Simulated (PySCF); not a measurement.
Compound: C₄H₆F₂.
Z-matrix (Å and degrees, GFN2-xTB geometry), rows numbered from 1:
```
C 
C   1  1.4886
C   2  1.3243  1  126.44
C   3  1.4992  2  124.38  1     0.36
F   4  1.3637  3  111.97  2   -66.56
F   4  1.3549  3  110.54  2   175.65
H   1  1.0855  2  112.32  3    -5.97
H   1  1.0897  2  109.23  3   114.21
H   1  1.0893  2  109.95  3  -128.05
H   2  1.0818  1  115.14  3  -179.00
H   3  1.0792  2  121.58  1  -178.31
H   4  1.1035  3  113.81  2    54.87
```

The closed-shell SCF was solved with PySCF and density fitting under several settings on one GFN2-xTB geometry (grid level 2 and gas phase unless stated).

```
                                                                     settings  basis functions  SCF cycles     E (Eh)  HOMO (eV)  LUMO (eV)  dipole (D)
                                                                PBE0/pcSseg-1              132          13  -355.2856      -7.92      -0.30        2.71
                                                               PBE0/def2-SVPD              174          13  -355.0764      -7.96      -0.42        2.80
wB97X/pcSseg-1, fitting basis def2-universal-jkfit, energy threshold 1e-11 Eh              132          13  -355.5833     -10.29       1.94        2.74
                                                        HCTH407/6-311+G(2d,p)              198          15  -355.7558      -6.90      -1.53        2.67
                                 PBE0/cc-pVDZ, grid level 4, start guess atom              114          10  -355.3346      -7.73      -0.06        2.52
                             HF/Sadlej pVTZ, grid level 3, level shift 0.3 Eh              198          13  -353.9218     -10.41       0.90        2.99
             HCTH407/def2-SVPD, start guess huckel, energy threshold 1e-08 Eh              174          15  -355.4052      -6.96      -1.57        2.69
```

Q: Estimate the row for these settings: B97-2/def2-SVPD, grid level 3.

A: 
```
                     settings  basis functions  SCF cycles     E (Eh)  HOMO (eV)  LUMO (eV)  dipole (D)
B97-2/def2-SVPD, grid level 3              174          14  -355.3420      -7.70      -0.46        2.79
```

Q: Over all rows, what range does the HOMO–LUMO gap span?

A: From 5.37 eV (HCTH407/6-311+G(2d,p)) to 12.23 eV (wB97X/pcSseg-1, fitting basis def2-universal-jkfit, energy threshold 1e-11 Eh). The functional of the narrowest has no exact exchange, that of the widest range-separated exact exchange.

Q: And the dipole moment?

A: From 2.52 D (PBE0/cc-pVDZ, grid level 4, start guess atom) to 2.99 D (HF/Sadlej pVTZ, grid level 3, level shift 0.3 Eh); the largest is 1.19 times the smallest, and the median is 2.73 D.

Q: Compare two rows with the functional PBE0: PBE0/cc-pVDZ, grid level 4, start guess atom and PBE0/def2-SVPD. Which energy is lower, and by how much?

A: PBE0/cc-pVDZ, grid level 4, start guess atom (114 functions) lies 0.2582 Eh or 162 kcal/mol below PBE0/def2-SVPD (174 functions). The smaller set gives the lower energy; the two sets aren't nested, so the variational bound doesn't order them by size.

Cycle counts include a coarse-grid stage where the run had one. All basis functions are spherical, in the Pople sets too.

One conformer stands for the species.

Run times: 8 timed runs behind this (inputs of 12 atoms) took 4.8 to 23 s of wall time each (median 13 s), on one thread of Intel Xeon 6975P-C. Of these: PBE0/pcSseg-1 NMR shielding, 7.6 s; TDDFT wB97X/pcSseg-1, 8.1 s; TDDFT PBE0/def2-SVPD, 12 s; TDDFT B97-2/def2-SVPD, 14 s; PBE0/cc-pVDZ indirect spin-spin coupling, 16 s; HCTH407/6-311+G(2d,p) NMR shielding, 23 s. Each time covers all that its run computed. The hosts were shared with other jobs.
